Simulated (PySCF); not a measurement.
Identify the compound

An unknown has the formula C3H8O2. Its calculated NMR data are:

1H NMR (400 MHz, computed): δ 3.72 (t, J = 5.7 Hz, 2H), 3.44 (s, 3H), 3.35 (t, J = 5.7 Hz, 2H), 1.55 (br s, 1H).

13C{1H} NMR (computed): δ 78.1 (CH2), 66.4 (CH2), 61.3 (CH3).

PySCF calculation with GIAO KT3/pcSseg-2 shieldings, geometry: PBE0-D3(BJ)/def2-SVP and B3LYP/pcJ-1 coupling constants (without the spin–dipole term); one computed conformer, in vacuum, equivalent nuclei averaged, no relativistic terms.

Chemical shifts δ = σref − σ; 1H and 13C against TMS, all at this level.

Propose a structure and justify it.

## Answers


Rings plus π bonds: 0. 3 carbon signals for 3 carbons: no two carbons are equivalent. Carbon types of the structure: 2 × CH2, 1 × CH3, leaving 1 H on heteroatoms. δC 78.1, 66.4: sp3 CH2 bonded to O; the inductive effect lowers its shielding. δC 61.3: methyl carbon bonded to O; deshielded by the electronegative neighbour. δH 3.72, 3.35: hydrogen on an sp3 CH2 bonded to O; its carbon carries O, hence the downfield position. δH 3.44: hydrogen on a methyl carbon bonded to O; its carbon carries O, an electronegative neighbour. δH 1.55: hydrogen on an alcohol oxygen; labile proton, position sensitive to the medium. The protons at 3.35 and 3.72 share a coupling of 5.7 Hz (vicinal).

These data were computed for SMILES C(COC)O.

This is the structure that produced the data.

The OH or NH signal is concentration- and solvent-dependent in practice; the value given is the gas-phase one. Multiplet labels drop couplings under 1 Hz and merge nearly equal ones. Unscaled 3J(H,H) at this level run about 10 % above measured values. Shifts are as computed, not scaled to solution data. Of 1211 compounds with measured shifts, 218 miss one by over three times the rms of a fit or turn the order of signals round; such compounds aren't used in these exercises. Couplings to exchangeable protons are dropped. Vicinal H,H couplings across rotating CH2–CH2 and CH–CH2 bonds are estimated from the computed gauche and anti values for equal rotamer populations, (2 J gauche + J anti)/3.

Wall times with 13 atoms in the input: B3LYP/pcJ-1 indirect spin-spin coupling, 20 s; KT3/pcSseg-2 NMR shielding, 48 s. They ran on one thread (processor not recorded). Each time covers all that its run computed.
